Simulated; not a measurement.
Reaction: BeH (SMILES [BeH], doublet) → BeH+ (parent SMILES [BeH], singlet) + e-
Each species at its own B3LYP-D3(BJ)/def2-TZVP minimum.

Quantity: adiabatic ionisation energy (0 K, harmonic B3LYP-D3(BJ) zero-point energies), in eV. Radicals and triplets start from unrestricted determinants; spin-orbit coupling is neglected. Cores are frozen in correlated methods. No relativity. CBS(X,Y): correlation extrapolated as X^-3, Hartree-Fock from the larger set. A bracket is a step between two methods taken in the basis named. Double hybrids freeze cores in their MP2 part. Full CI freezes restricted core orbitals, also for open shells; the composite that ends in it estimates full CI at the basis-set limit. Where a partner has so few electrons that a lower coupled-cluster level is exact, that level stands in.

Measured: 8.21 eV (CCCBDB table in ASE).

Question: What does PBE/def2-TZVPD give here, and how do the other levels compare?

Answer: PBE gives 8.43 eV, 0.22 eV above it. Distances of the others from the measured value: r2SCAN/def2-TZVPD 0.21; B2PLYP/def2-TZVPD 0.12; CCSD(T)/CBS(def2-TZVPP,def2-QZVPP) 0.09; CCSD(T)/CBS(def2-TZVPP,def2-QZVPP) + [FCI - CCSD(T)]/def2-QZVPP 0.09 eV. The full CI composite, nearly exact for so few valence electrons, still lies 0.09 eV above the measured value, so that value is itself probably too low, and part of each distance is not the method's error. Nearer to the measured value than PBE: r2SCAN/def2-TZVPD, B2PLYP/def2-TZVPD, CCSD(T)/CBS(def2-TZVPP,def2-QZVPP), CCSD(T)/CBS(def2-TZVPP,def2-QZVPP) + [FCI - CCSD(T)]/def2-QZVPP.
